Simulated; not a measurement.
**Molecular dynamics of H9NSi2**

The input (input.yaml):

```yaml
crystal:
  periodic: [false, false, false]
  atoms:
    - { symbol: Si, position_ang: [-0.366618, 0.099426, -0.060474] }
    - { symbol: H, position_ang: [0.057898, -1.185324, 1.238107] }
    - { symbol: H, position_ang: [0.781102, 0.872433, 0.480254] }
    - { symbol: H, position_ang: [-1.062062, 1.137636, -0.924606] }
    - { symbol: H, position_ang: [-0.104851, -0.983137, -1.0443] }
    - { symbol: "N", position_ang: [-1.861846, -0.107108, 1.106241] }
    - { symbol: H, position_ang: [-2.626784, -0.597711, 0.638956] }
    - { symbol: Si, position_ang: [-2.388344, 1.247427, 2.146901] }
    - { symbol: H, position_ang: [-3.442903, 0.754084, 3.069313] }
    - { symbol: H, position_ang: [-1.179937, 1.66353, 2.898001] }
    - { symbol: H, position_ang: [-2.914657, 2.375096, 1.337731] }
    - { symbol: H, position_ang: [-1.030799, -0.876251, 1.521275] }
basis:
  gaussian: { orbitals: "6-31G*" }
hamiltonian:
  xc: pbe0
  dispersion: d4
md:
  timestep: 0.5
  n_steps: 200
  ensemble: nve
  temperature: 300.0
  initial_velocities: maxwell_boltzmann
  seed: 11635
```

Run as:

```bash
$ dft run input.yaml --threads 1 --pin off --max-ram 2048MiB --backend cpu --events-out ev --progress --plain --runs-dir out
```

It starts at the highest image of a converged band. Of that band: Neighbouring images differ by up to 1.7 eV, so the band resolves the path poorly. A vibrational analysis at the climbing image gives one clearly imaginary mode, 1429i cm⁻¹: a first-order saddle point.

Output, in part (step lines, the closing report, with atoms numbered from 0):

```
md step     0: t =     0.00 fs  T =   300.0 K  F+E_penalty+E_count = -17380.15008269 eV  E_kin = 0.387780 eV  conserved = -17379.76230269 eV  (23 SCF iters)
[... lines left out ...]
Total energy: -17381.54966059 eV, -638.7601683891 hartree
Atom 0 at     0.695066     0.274482    -0.819960 Å, force    -1.260918     0.316690     0.162373 eV/Å
Atom 1 at     0.643564     1.406465     0.145969 Å, force     0.889029     0.023979     0.112203 eV/Å
Atom 2 at     1.943861    -0.327782    -1.380755 Å, force    -0.017521     0.414771     0.168027 eV/Å
Atom 3 at    -0.231838     0.882892    -1.838064 Å, force     0.326436    -0.479322    -0.232183 eV/Å
Atom 4 at    -0.059640    -0.760557    -0.062850 Å, force     0.041376    -0.267977    -0.183270 eV/Å
Atom 5 at    -3.591606    -0.272959     2.257867 Å, force    -0.236766    -1.848125     0.875298 eV/Å
Atom 6 at    -3.789425    -0.817571     1.431209 Å, force     0.090822     0.782566    -0.687213 eV/Å
Atom 7 at    -2.573753     1.124788     2.362177 Å, force    -0.650049    -0.381748    -1.032810 eV/Å
Atom 8 at    -3.197278     2.271816     3.016268 Å, force    -0.387363     0.428223     0.289258 eV/Å
Atom 9 at    -1.402757     0.828627     3.155124 Å, force     0.940686    -0.150787     0.352407 eV/Å
Atom 10 at    -2.284914     1.560866     0.955022 Å, force     0.157603    -0.091141     0.205191 eV/Å
Atom 11 at    -3.522984    -1.040198     2.952853 Å, force     0.106666     1.252870    -0.029281 eV/Å
Dipole moment:     0.158065    -0.329773    -0.063831 e Å
```

The steps, from the saved trajectory:

```tsv
time (fs)	T (K)	potential energy less start (eV)	conserved less start (meV/atom)
0	300	0.000	0.00
3	187	0.147	0.09
6	137	0.211	0.09
9	206	0.122	0.05
12	295	0.008	0.10
15	501	-0.260	0.00
18	608	-0.398	0.05
21	720	-0.542	0.04
24	826	-0.680	-0.03
27	770	-0.606	0.05
30	708	-0.526	0.06
33	730	-0.556	0.01
36	701	-0.518	0.09
39	870	-0.737	0.02
42	1096	-1.029	-0.01
45	1174	-1.129	0.08
48	1313	-1.309	-0.01
51	1379	-1.394	0.05
54	1443	-1.477	0.01
57	1375	-1.390	0.02
60	1329	-1.329	0.09
63	1459	-1.498	-0.01
66	1432	-1.463	0.03
69	1462	-1.502	0.01
72	1474	-1.517	0.02
75	1403	-1.425	0.04
78	1414	-1.440	0.02
81	1404	-1.427	0.08
84	1497	-1.548	-0.03
87	1445	-1.480	0.04
90	1370	-1.383	0.09
93	1464	-1.505	-0.01
96	1413	-1.439	0.03
99	1362	-1.373	0.05
```

The run went to its last step. The conserved energy stayed within 0.12 meV per atom of its start (net change 0.032 meV per atom), so the integration is sound. The kinetic energy rose, since the run started high on the potential surface and went downhill. It ends in pieces (H4Si + H5NSi), so much of that is their flight and rotation, not heat. A run of 0.1 ps of so small a system gives no equilibrium averages. The orbitals stay closed-shell, which can raise the energy where a bond breaks towards radicals; this wasn't checked here.

Between its relaxed ends the band would form Si1–N6, H2–H12 and break Si1–H2, N6–H12. These pairs go: Si1–N6 1.91 → 5.31 Å, H2–H12 1.17 → 5.59 Å, Si1–H2 1.88 → 1.49 Å, N6–H12 1.21 → 1.04 Å. In the last frame they stand as before the step (other bonds may differ from the relaxed reactants and products). It ends as H4Si + H5NSi. Pairs count as bonded within 1.25 times the sum of covalent radii (0.12 Å more for H–H).

Last frame:

```xyz
12
Properties=species:S:1:pos:R:3
Si 0.695 0.275 -0.820
H 0.644 1.407 0.146
H 1.944 -0.328 -1.381
H -0.232 0.883 -1.838
H -0.060 -0.761 -0.063
N -3.592 -0.273 2.258
H -3.789 -0.818 1.431
Si -2.574 1.125 2.362
H -3.197 2.272 3.016
H -1.403 0.829 3.155
H -2.285 1.561 0.955
H -3.523 -1.040 2.953
```

Time of the run: 9.4 min on 1 thread of Arm Neoverse V2, on a shared host, peak memory 0.14 GiB.
